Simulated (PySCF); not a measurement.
# One shape, several levels: CH5Si (SMILES C[SiH2])

Aim: a comparison of 3 runs (U-r2SCAN/STO-3G, UB2PLYP/STO-3G, UMP2/STO-3G) of CH5Si. 

Program for the calculation: PySCF 2.14.0.

2 further runs of the same task are left out: 2 set aside as unsound or not needed.

## 1. The system as given

CH5Si: 7 atoms, total charge 0, spin state doublet. SMILES: `C[SiH2]`. The Si2–H7 distance was set to 1.789 Å, away from the relaxed value.

Bond lengths: C1–Si2 1.875 Å, C1–H3 1.094 Å, C1–H4 1.092 Å, C1–H5 1.092 Å, Si2–H6 1.491 Å. Angles: C1–Si2–H6 111.8°, Si2–C1–H3 110.5°, Si2–C1–H4 110.8°, Si2–C1–H5 110.8°, H3–C1–H4 108.1°, H3–C1–H5 108.2°, H4–C1–H5 108.3°. A long bond or contact: Si2–H7 1.789 Å.

## 2. The energy at U-r2SCAN/STO-3G (run 1)

Contents of mol.xyz:

```xyz
7

C     -0.377475    -0.889838     0.223197
Si    -0.078675     0.948162     0.441997
H     -0.459675    -1.141538    -0.838603
H      0.444325    -1.469938     0.647497
H     -1.301975    -1.194338     0.717497
H     -1.206375     1.759762    -0.097703
H      1.450600     1.468000    -0.326000
```

Contents of calc.py:

```python
from pyscf import gto, dft

mol = gto.Mole()
mol.atom = 'mol.xyz'
mol.max_memory = 1860
mol.verbose = 3
mol.spin = 1
mol.basis = 'sto-3g'
mol.build()

mf = dft.UKS(mol, xc='r2scan')
mf.grids.level = 5
mf.conv_tol = 1e-10
mf.kernel()
if not mf.converged:
    mf = mf.newton().run(mf.mo_coeff, mf.mo_occ)

e_tot = mf.e_tot
print('Final energy', e_tot)
```

On the command line:

```console
$ OMP_NUM_THREADS=1 python calc.py
```

Output:

```text
WARN: HOMO -0.10928373339326 >= LUMO -0.109283733393261

converged SCF energy = -326.628759210544  <S^2> = 0.7509264  2S+1 = 2.0009262
Final energy -326.62875921054354
```

It took 7.8 s on 1 thread of Arm Neoverse V2, shared host; peak memory 0.24 GiB.

## 3. The energy at UB2PLYP/STO-3G (run 2)

Contents of start.xyz:

```xyz
7

C     -0.377475    -0.889838     0.223197
Si    -0.078675     0.948162     0.441997
H     -0.459675    -1.141538    -0.838603
H      0.444325    -1.469938     0.647497
H     -1.301975    -1.194338     0.717497
H     -1.206375     1.759762    -0.097703
H      1.450600     1.468000    -0.326000
```

Contents of job.py:

```python
from pyscf import gto, dft, mp

mol = gto.M(
    atom='start.xyz',
    charge=0,
    verbose=3,
    spin=1,
    basis='sto-3g',
    max_memory=1860,
)

calc0 = dft.UKS(mol)
calc0.xc = '0.53*HF + 0.47*B88, 0.73*LYP'
calc0.conv_tol = 1e-10
calc0.grids.level = 5
calc0.kernel()
if not calc0.converged:
    calc0 = calc0.newton().run(calc0.mo_coeff, calc0.mo_occ)

pt = mp.MP2(calc0, frozen=6).run()
energy = calc0.e_tot + 0.27 * pt.e_corr
print('PT2 part  %.8f' % (0.27 * pt.e_corr))
print('E(%s) = %.9f' % ('B2PLYP', energy))
```

On the command line:

```console
$ OMP_NUM_THREADS=1 python job.py
```

Output:

```text
WARN: HOMO -0.0700106040904491 >= LUMO -0.070010604090449

converged SCF energy = -326.414980292771  <S^2> = 0.75039107  2S+1 = 2.000391
E(UMP2) = -326.531482271214  E_corr = -0.11650197844366
E(SCS-UMP2) = -326.547429451397  E_corr = -0.132449158626257
PT2 part  -0.03145553
E(B2PLYP) = -326.446435827
```

It took 5.1 s on 1 thread of Arm Neoverse V2, shared host; peak memory 0.21 GiB.

## 4. The energy at UMP2/STO-3G (run 3)

Contents of calc.py:

```python
from pyscf import gto, scf, mp

mol = gto.M(
    atom='''
C       -0.377475      -0.889838       0.223197
Si      -0.078675       0.948162       0.441997
H       -0.459675      -1.141538      -0.838603
H        0.444325      -1.469938       0.647497
H       -1.301975      -1.194338       0.717497
H       -1.206375       1.759762      -0.097703
H        1.450600       1.468000      -0.326000
''',
    max_memory=1860,
    spin=1,
    basis='sto-3g',
    verbose=3,
)

myscf = scf.UHF(mol)
myscf.conv_tol = 1e-10
myscf.kernel()
if not myscf.converged:
    myscf = myscf.newton().run(myscf.mo_coeff, myscf.mo_occ)

pt = mp.MP2(myscf, frozen=6).run()
e_tot = pt.e_tot
print('E(%s) = %.9f' % ('MP2', e_tot))
```

On the command line:

```console
$ OMP_NUM_THREADS=1 python calc.py
```

Output:

```text
converged SCF energy = -325.82233249054  <S^2> = 0.7509514  2S+1 = 2.0009512
E(UMP2) = -325.913974633833  E_corr = -0.0916421432925943
E(SCS-UMP2) = -325.926652350526  E_corr = -0.104319859985713
E(MP2) = -325.913974634
```

Run time: 0.64 s. Hardware: 1 thread of Arm Neoverse V2, shared host; peak memory 0.11 GiB.

## 5. The series

| run | level | frozen core orbitals | integration grid | energy (Eh) | dipole moment (D) of the reference | HOMO energy (eV) | LUMO energy (eV) | wall time |
| --- | --- | --- | --- | --- | --- | --- | --- | --- |
| 1 | U-r2SCAN/STO-3G | – | 5 | -326.628759 | 0.67 | -2.13 | 0.93 | 7.8 s |
| 2 | UB2PLYP/STO-3G | 6 | 5 | -326.446436 | 0.68 | -4.20 | 3.10 | 5.1 s |
| 3 | UMP2/STO-3G | 6 | – | -325.913975 | 0.81 | -6.26 | 6.35 | 0.64 s |

## 6. Outcome

| quantity | value |
| --- | --- |
| run 3: total energy | -325.91397 Eh |
| run 3: dipole moment (Hartree–Fock density) | 0.81 D |
| run 3: HOMO energy (Hartree–Fock orbitals) (highest over α and β) | -6.26 eV |
| run 3: LUMO energy (Hartree–Fock orbitals) (lowest over α and β) | 6.35 eV |
| run 3: correlation energy (6 core orbitals frozen) | -91.6 mEh |
| run 3: ⟨S²⟩ of the reference determinant | 0.751 |

In words: Totals of different functionals can't be ranked against each other. In runs 1, 2, 3 the basis is minimal, so the values are rough. All runs together took 14 s, the longest 7.8 s.
